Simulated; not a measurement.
The (100) face of germanium in a growth gas of 760 Torr H2 at 1200 K. For the counts of H on the top face that lie lowest in this gas, and for the bare face, the lowest of the starts tried (cell area 66.4 Å²). G₀ is the top face's excess energy a cell: the slab's energy less bulk crystal and ½ H2 at 0 K for each atom, less the H-closed bottom (half the excess of the slab with H on both faces). Vibrations of the surface, zero-point energies and the entropy of mixing on the surface are left out, and the structures are those that fit small cells.

These are PBE (plane waves to 420 eV, PAW) values and carry that method's errors.

| structure (named by its start) | H | G₀ (eV a cell) |
|---|---|---|
| 2 pairs of surface atoms bonded, no caps (held to its start's symmetry) | 0 | 3.55 |
| 2 pairs of surface atoms bonded, H on all but both atoms of one pair (paired Ge atom of the top plane) | 2 | 2.55 |
| 2 pairs of surface atoms bonded, H on 3 of 4 dangling bonds, none on a paired Ge atom of the top plane (ends with 1.0 μB) | 3 | 2.27 |
| 2 pairs of surface atoms bonded, H on every dangling bond | 4 | 1.55 |
| unpaired: 0 pairs of surface atoms bonded, H on every dangling bond | 8 | 2.20 |

Gas data: H2 has Θ_rot = 85.35 K, σ = 2, Θ_vib = 5987 K.

### Question
Find the chemical potential of H in this gas, then the surface energy of each structure. Which one does the gas favour?

### Answer
For an ideal gas μ = −kT ln(q_t q_r q_v) with q_t = (2πmkT/h²)^(3/2) kT/p, q_r = T/(σΘ_rot), q_v = 1/(1 − e^(−Θ_vib/T)); kT = 0.1034 eV. H2: q_t = 3660000, q_r = 7.03, q_v = 1.007, μ = -1.765 eV, so Δμ(H) = -0.883 eV. With γ = (G₀ − n_H Δμ(H))/A and 1 eV/Å² = 16.02 J/m²: 0 H: 0.86 J/m²; 2 H: 1.04 J/m²; 3 H: 1.19 J/m²; 4 H: 1.23 J/m²; 8 H: 2.24 J/m². Lowest: 2 pairs of surface atoms bonded, no caps, by 0.18 J/m².

Loss of hydrogen. The H-covered start (4 H) and the lowest bare one cross where Δμ(H) = (G₀(H) − G₀(bare))/n_H = -0.50 eV; at 760 Torr H2 the formula above reaches that value near 750 K. Above it the bare face is lower. The bare row is the best of small cells; a real clean face may reconstruct on a larger one and lie lower, which would bring the crossing down, and partly covered structures and the entropy of mixing smear the change over a range of temperature.
